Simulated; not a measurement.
Basis-set series for C4H6F2, SMILES `FC1(F)CCC1`. Total charge 0; spin multiplicity 1. The structure was optimised at the PBE0-D4/def2-TZVP level.

```csv
functional,basis,functions,energy (Eh),HOMO (eV),LUMO (eV)
PBE0-D4,def2-SVP,114,-355.07033,-8.80,1.73
PBE0-D4,def2-TZVPP,270,-355.48208,-8.87,1.25
ωB97M-V,def2-SVP,114,-355.30534,-11.15,3.47
ωB97M-V,def2-TZVPP,270,-355.73066,-11.23,2.70
```

Q: Give the rows for def2-QZVPP. (Best estimate.)

A: the program gave:
```csv
functional,basis,functions,energy (Eh),HOMO (eV),LUMO (eV)
PBE0-D4,def2-QZVPP,522,-355.50067,-8.90,0.77
ωB97M-V,def2-QZVPP,522,-355.74836,-11.26,1.90
```

Positive LUMOs are unbound and depend on the basis.

Wall-clock times of runs on this molecule (12 atoms): PBE0-D4/def2-SVP single point, 1.1 s; PBE0-D4/def2-TZVP vibrational analysis, 2.9 min. They ran on 4 threads (processor not recorded). The program was a development build.
